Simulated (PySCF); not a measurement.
Gas-phase reaction: 3 t-C₂H₂Cl₂ → 2 CHCl₂ + CCl₂ + C₃H₄ (propyne)

Method: PySCF energies plus ideal-gas RRHO corrections (1 bar). † marks an energy on the PBE0/def2-TZVP geometry and frequencies; other levels use their own. CCSD(T) freezes the core. 6-31G* has spherical d functions here. Open shells (unrestricted): CHCl₂ (multiplicity 2); the rest are closed-shell singlets. B3LYP is the form with VWN-RPA correlation. CHCl₂: computed as isolated molecules; such fragments, hydroxides, amides, oligomers or adducts are transient or little studied in the gas. CCSD(T) isn't extrapolated to the basis-set limit; its ΔH°(298 K) is 599.0 kJ in def2-SVP and 582.9 kJ in def2-TZVPP. The harmonic model lacks anharmonicity and excited electronic states, which grow with temperature; levels with a mode under 35 cm⁻¹ are left out. Warning, large T1 diagnostic: CCl₂ (CCSD(T)/def2-TZVPP†).

ΔH° and ΔS° at 298 K: B3LYP/6-31G* 584 kJ, 204 J/K; CCSD(T)/def2-TZVPP† 583 kJ, 205 J/K; HF/6-31G* 496 kJ, 203 J/K.

Problem. With the heat capacities included, give log10 K (1 bar) at 600, 1200, 1800, 2000, 2500 K from B3LYP/6-31G*, CCSD(T)/def2-TZVPP†, HF/6-31G*.

Solution. 
```json
[
 {"T (K)": "600", "B3LYP/6-31G*": "-40.1", "CCSD(T)/def2-TZVPP†": "-40.0", "HF/6-31G*": "-32.5"},
 {"T (K)": "1200", "B3LYP/6-31G*": "-14.7", "CCSD(T)/def2-TZVPP†": "-14.6", "HF/6-31G*": "-10.9"},
 {"T (K)": "1800", "B3LYP/6-31G*": "-6.3", "CCSD(T)/def2-TZVPP†": "-6.2", "HF/6-31G*": "-3.7"},
 {"T (K)": "2000", "B3LYP/6-31G*": "-4.7", "CCSD(T)/def2-TZVPP†": "-4.6", "HF/6-31G*": "-2.3"},
 {"T (K)": "2500", "B3LYP/6-31G*": "-1.7", "CCSD(T)/def2-TZVPP†": "-1.6", "HF/6-31G*": "0.2"}
]
```
